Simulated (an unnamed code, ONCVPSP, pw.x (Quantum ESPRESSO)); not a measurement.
What a changed setting does to a pw.x run (fcc Ra)

Potential: optimised norm-conserving Vanderbilt (ONCV), ONCVPSP 4.0.1.1 (patched build), PBE; core [Xe] 4f14 5d10, reference 6s2 6p6 7s2; waves: 6s+7s: rc 3.05 bohr, ncon 4, nbas 7, qcut 3.2 1/bohr, 2 projectors; 6p: rc 2.75 bohr, ncon 4, nbas 7, qcut 6.2 1/bohr, 2 projectors, debl 2.5 Ha; d scattering state at 0.21 Ha: rc 2.55 bohr, ncon 3, nbas 6, qcut 3.7 1/bohr, 2 projectors, debl 3.9 Ha; local part: polynomial inside 1.85 bohr (lpopt 5, dvloc0 6 Ha); core correction: Teter function, fcfact 3, rcfact 1.15. In the d channel the program set the typed energies aside and used 0.050, 3.950 Ha.

The reference run (k-mesh 9³, cutoffs 50/200 Ry, Fermi–Dirac 0.01 Ry, mixing_beta 0.4, conv_thr 1e-9, no spin) gives 0.43 GPa at 68.232 Å³/atom, where all-electron LAPW gives 0.38 GPa. This run, with its own iteration cap, changes mixing_mode to TF.

```
&control
  calculation='scf', prefix='x', pseudo_dir='./', outdir='./tmp', tstress=.true., disk_io='none'
/
&system
  ibrav=0, nat=1, ntyp=1, ecutwfc=50, ecutrho=200, nbnd=12,
  occupations='smearing', smearing='fd', degauss=0.01
/
&electrons
  conv_thr=1e-09, mixing_beta=0.4, electron_maxstep=70, mixing_mode='TF'
/
ATOMIC_SPECIES
Ra 1.0 Ra.UPF
CELL_PARAMETERS angstrom
  0.00000000 3.24329188 3.24329188
  3.24329188 0.00000000 3.24329188
  3.24329188 3.24329188 0.00000000
ATOMIC_POSITIONS crystal
Ra 0.0000 0.0000 0.0000
K_POINTS automatic
9 9 9 0 0 0
```

```bash
pw.x < Ra.scf.in > Ra.scf.out
```

**Question.** How does the run end?

**Answer.** It converges in 8 iterations; the free energy moves by +0.0 meV/atom and the pressure by +0.00 GPa. The result is that of the reference run.

```
Message from routine setup:
     using ibrav=0 with symmetry is DISCOURAGED, use correct ibrav instead
     lattice parameter (alat)  =       8.6676  a.u.
     unit-cell volume          =     460.4524 (a.u.)^3
     number of electrons       =        10.00
     number of Kohn-Sham states=           12
     kinetic-energy cutoff     =      50.0000  Ry
     charge density cutoff     =     200.0000  Ry
     scf convergence threshold =      1.0E-09
     Exchange-correlation= PBE
     number of k points=    35  Fermi-Dirac smearing, width (Ry)=  0.0100
     iteration #  1     ecut=    50.00 Ry     beta= 0.40
     total energy              =     -50.84405328 Ry
     estimated scf accuracy    <       0.00141674 Ry
     iteration #  2     ecut=    50.00 Ry     beta= 0.40
     total energy              =     -50.84381181 Ry
     estimated scf accuracy    <       0.00071653 Ry
     iteration #  3     ecut=    50.00 Ry     beta= 0.40
     total energy              =     -50.84391395 Ry
     estimated scf accuracy    <       0.00005915 Ry
     [... 2 iterations left out ...]
     iteration #  6     ecut=    50.00 Ry     beta= 0.40
     total energy              =     -50.84391642 Ry
     estimated scf accuracy    <       0.00000002 Ry
     iteration #  7     ecut=    50.00 Ry     beta= 0.40
     total energy              =     -50.84391643 Ry
     estimated scf accuracy    <          1.8E-09 Ry
     iteration #  8     ecut=    50.00 Ry     beta= 0.40
     the Fermi energy is     6.1688 ev
!    total energy              =     -50.84391643 Ry
     estimated scf accuracy    <          7.6E-11 Ry
     smearing contrib. (-TS)   =      -0.00589270 Ry
     The total energy is F=E-TS. E is the sum of the following terms:
     one-electron contribution =     -11.49361376 Ry
     hartree contribution      =       7.58746632 Ry
     xc contribution           =      -9.52845074 Ry
     ewald contribution        =     -37.40342555 Ry
     convergence has been achieved in   8 iterations
          total   stress  (Ry/bohr**3)                   (kbar)     P=        4.26
     Message from routine punch:
     Nothing written, as per user request (disk_io='none')
```

The run took about 28 s on one core of a shared host (Neoverse-N1, 64 threads, 124 GiB, load 55).

Quantum ESPRESSO was version 7.5.
